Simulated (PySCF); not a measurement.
# AlH3F− (SMILES [H][Al-]([H])([H])[F]) at FCI/STO-6G

Aim: the energy change on altering one bond length of AlH3F− at FCI/STO-6G, from 2 runs. Input form: a Python script.

The calculation is run with PySCF 2.14.0.

15 further runs of the same task are left out: 3 that didn't finish, 12 set aside as unsound or not needed.

### Step 1. The structure to begin with

AlH3F−: 5 atoms, total charge -1, spin state singlet. SMILES: `[H][Al-]([H])([H])[F]`. Geometry: a GFN2-xTB relaxation, a rough one for these elements and not checked as a minimum.

Bond lengths: Al1–F2 1.696 Å, Al1–H3 1.614 Å, Al1–H4 1.615 Å, Al1–H5 1.614 Å. Angles: F2–Al1–H3 108.1°, F2–Al1–H4 108.2°, F2–Al1–H5 108.2°, H3–Al1–H4 110.7°, H3–Al1–H5 110.8°, H4–Al1–H5 110.8°.

### Step 2. A single-point energy at FCI/STO-6G

The input, input.py:

```python
from pyscf import gto, mcscf

system = gto.M(
    atom='''
Al  -0.000570   0.000210  -0.037540
F    0.011440  -0.019350   1.657940
H    1.529880   0.011490  -0.550320
H   -0.774560   1.332620  -0.519830
H   -0.766190  -1.324970  -0.550240
''',
    max_memory=1860,
    basis='sto-6g',
    charge=-1,
    spin=0,
    verbose=3,
)

mf = system.RHF()
mf.conv_tol = 1e-10
mf.kernel()
if not mf.converged:
    mf = mf.newton().run(mf.mo_coeff, mf.mo_occ)

cas = mcscf.CASCI(mf, mf.mo_coeff.shape[-1] - 6, (system.nelec[0] - 6, system.nelec[1] - 6))  # full CI above the frozen core
cas.fix_spin_(ss=0.0)
cas.kernel()
etot = cas.e_tot
print('E(%s) = %.9f' % ('FCI', etot))
```

The run is started by

```bash
$ OMP_NUM_THREADS=1 python input.py
```

Output:

```text
converged SCF energy = -341.571363305232
CASCI E = -341.634025505597  E(CI) = -41.2233869543577  S^2 = 0.0000000
E(FCI) = -341.634025506
```

It took 2.4 s on 1 thread of Arm Neoverse V1, shared host; peak memory 0.14 GiB.

### Step 3. The distorted shape at the same level

The input, job.py:

```python
from pyscf import gto, scf, mcscf

mol = gto.M(
    atom=[
    ('Al', (-0.006575, 0.009991, -0.885327)),
    ('F', (0.011440, -0.019350, 1.657940)),
    ('H', (1.523875, 0.021271, -1.398107)),
    ('H', (-0.780565, 1.342401, -1.367617)),
    ('H', (-0.772195, -1.315189, -1.398027)),
],
    max_memory=1860,
    basis='sto-6g',
    charge=-1,
    verbose=4,
    spin=0,
)

hf = scf.RHF(mol)
hf.conv_tol = 1e-10
hf.kernel()
if not hf.converged:
    hf = hf.newton().run(hf.mo_coeff, hf.mo_occ)

cas = mcscf.CASCI(hf, hf.mo_coeff.shape[-1] - 6, (mol.nelec[0] - 6, mol.nelec[1] - 6))  # full CI above the frozen core
cas.fix_spin_(ss=0.0)
cas.kernel()
e_final = cas.e_tot
print('Final energy', e_final)
```

The run is started by

```bash
$ OMP_NUM_THREADS=1 python job.py
```

Output:

```text
PySCF version 2.14.0

[... 55 lines left out ...]
converged SCF energy = -341.388030906141
[... 1 line left out ...]
******** <class 'pyscf.mcscf.casci.CASCI'> ********
CAS (7e+7e, 11o), ncore = 6, nvir = 0
natorb = False
canonicalization = True
sorting_mo_energy = False
******** <class 'pyscf.fci.addons.SpinPenaltyFCISolver'> ********
max. cycles = 200
conv_tol = 1e-08
davidson only = True
linear dependence = 1e-12
level shift = 0.001
max iter space = 12
nroots = 1
pspace_size = 400
spin = None
Density matrix diagonal elements [1.99927084 1.97912578 1.97337557 1.97336423 1.99954275 1.9995422
 1.83529205 0.17251699 0.02874048 0.01962171 0.0196074 ]
CASCI converged
CASCI E = -341.478666864365  E(CI) = -37.9940814664764  S^2 = 0.0000000
Final energy -341.4786668643645
```

Run time: 2.6 s. Hardware: 1 thread of Arm Neoverse V1, shared host; peak memory 0.14 GiB.

### Step 4. Results

At FCI/STO-6G, 6 core orbitals frozen:

| quantity | value |
| --- | --- |
| first shape: total energy | -341.63403 Eh |
| first shape: HOMO energy (Hartree–Fock orbitals) | -1.14 eV |
| first shape: LUMO energy (Hartree–Fock orbitals) | 22.03 eV |
| first shape: HOMO–LUMO gap (to an unbound level, set by the basis) | 23.17 eV |
| first shape: correlation energy (6 core orbitals frozen) | -62.7 mEh |
| distorted shape: total energy | -341.47867 Eh |
| distorted shape: HOMO energy (Hartree–Fock orbitals) | 2.18 eV |
| distorted shape: LUMO energy (Hartree–Fock orbitals) | 14.99 eV |
| distorted shape: HOMO–LUMO gap (to an unbound level, set by the basis) | 12.81 eV |
| distorted shape: correlation energy (6 core orbitals frozen) | -90.6 mEh |
| energy change with the Al1–F2 bond stretched from 1.696 to 2.544 Å | 4.228 eV |

In words: With the Al1–F2 bond stretched from 1.696 to 2.544 Å the energy rises by 4.23 eV (97 kcal/mol). The first shape isn't relaxed at this level, so the change isn't measured from a minimum. The minimal basis adds a large error of its own. Mulliken charges (first shape) of the mean-field density run from -0.51 on F2 to +0.80 on Al1; they depend strongly on the basis. The HOMO (distorted shape) lies at positive energy, 2.18 eV: the electron is unbound at this level or held by a compact basis; values depend on the basis.
